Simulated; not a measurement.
# SiNH5: search for a transition state

Is there a first-order saddle for this insertion of a carbenoid, which should form Si1–H2, Si1–N3 and break H2–N3, and which two structures does it connect?

Computed with an electronic-structure code, Gaussian basis. Level: PBE0-D4, def2-SVP first, then def2-TZVP.

115 further runs of the same task are left out: 1 that didn't finish, 114 set aside as unsound or not needed.

## (1) Where the work starts

The guess: 7 atoms, charge 0, spin multiplicity 1.

Atoms are counted from 1 here; the program's logs count them from 0.

Bond lengths: Si1–H2 1.698 Å, Si1–N3 2.004 Å, Si1–H4 1.468 Å, Si1–H5 1.468 Å, H2–N3 1.218 Å, N3–H6 1.011 Å, N3–H7 1.011 Å. Angles: H2–Si1–N3 37.3°, H2–Si1–H4 118.8°, H2–Si1–H5 119.7°, N3–Si1–H4 99.0°, N3–Si1–H5 99.2°, H4–Si1–H5 103.4°, Si1–H2–N3 85.1°, Si1–N3–H2 57.6°, Si1–N3–H6 121.0°, Si1–N3–H7 121.2°, H2–N3–H6 118.4°, H2–N3–H7 119.0°, H6–N3–H7 110.6°.

Geometry (Å):

```
atom     x (Å)     y (Å)     z (Å)
 Si1  -0.18460  -0.24480   1.10640
  H2   0.20650  -1.17630  -0.25890
  N3   0.18730  -0.11640  -0.85840
  H4  -1.47610   0.45180   1.14150
  H5   0.76090   0.76860   1.58970
  H6   1.06200   0.25900  -1.19920
  H7  -0.55600   0.05810  -1.52110
```

Distances that are to change: Si1–H2 1.70 Å, Si1–N3 2.00 Å, H2–N3 1.22 Å.

## (2) Relaxing the guess with the reacting distances held

The input, hold/in.yaml:

```yaml
crystal:
  periodic: [false, false, false]
  atoms:
    - {symbol: Si, position_ang: [-0.184600, -0.244800, 1.106400]}
    - {symbol: H, position_ang: [0.206500, -1.176300, -0.258900]}
    - {symbol: N, position_ang: [0.187300, -0.116400, -0.858400]}
    - {symbol: H, position_ang: [-1.476100, 0.451800, 1.141500]}
    - {symbol: H, position_ang: [0.760900, 0.768600, 1.589700]}
    - {symbol: H, position_ang: [1.062000, 0.259000, -1.199200]}
    - {symbol: H, position_ang: [-0.556000, 0.058100, -1.521100]}
basis:
  gaussian: {orbitals: def2-SVP}
hamiltonian: {xc: pbe0, dispersion: d4}
relax: {f_tol: 0.04, max_steps: 150, escape_saddle: false, constraints: [{distance: [0, 1]}, {distance: [0, 2]}, {distance: [1, 2]}]}
```

Started as:

```console
$ dft run in.yaml --threads 2 --pin off --events-out ev --progress --plain --max-ram 4352MiB
```

After this run come: Force constants to start from; Saddle search in the small basis; Saddle search in triple zeta; Vibrations at the point found; Relaxing after a step of 0.30 Å one way along the mode; Relaxing after a step of 0.30 Å the other way along the mode.

Before running it: what results should come out? Wanted: imaginary mode; barrier from the start side; barrier from the end side; energy of the step; pairs that change; zero-point energy at the saddle.

**Answer**, as computed:

```
                       quantity                                          value
                 imaginary mode                                     1591i cm⁻¹
    barrier from the start side                                   150.0 kJ/mol
      barrier from the end side                                   296.3 kJ/mol
             energy of the step                                  -146.3 kJ/mol
              pairs that change  Si1–H2 formed, Si1–N3 tightened, H2–N3 broken
zero-point energy at the saddle                                       1.286 eV
```

In words: The point has a single imaginary mode (1591i cm⁻¹), as a transition state must. The two relaxations end on the structures that were planned. At PBE0-D4/def2-TZVP the electronic barrier is 150.0 kJ/mol, about 61 kT at 298 K, and the step runs 146.3 kJ/mol downhill. The barrier is thin enough for tunnelling; the leading (Wigner) term alone is a factor of 3.5 at 298 K. Lower complexes than these ends may exist.

Timing: 122 of the runs behind this (inputs of 3 to 7 atoms) took 0.05 to 27 s of wall time each (median 0.97 s), on 2 threads of Arm Neoverse V2. Among them: PBE0-D4/def2-SVP (5 runs, 7 atoms), 0.4 to 16 s each; PBE0-D4/def2-TZVP relaxation (2 runs, 3 to 4 atoms), 1.1 to 1.2 s each; PBE0-D4/def2-TZVP (2 runs, 7 atoms), 8.5 to 13 s each; PBE0-D4/def2-TZVP vibrational analysis (5 runs, 3 to 7 atoms), 1.1 to 27 s each. The times give a sense of scale, and aren't a controlled comparison. The hosts were shared, so the times are rough. The program was a development build.
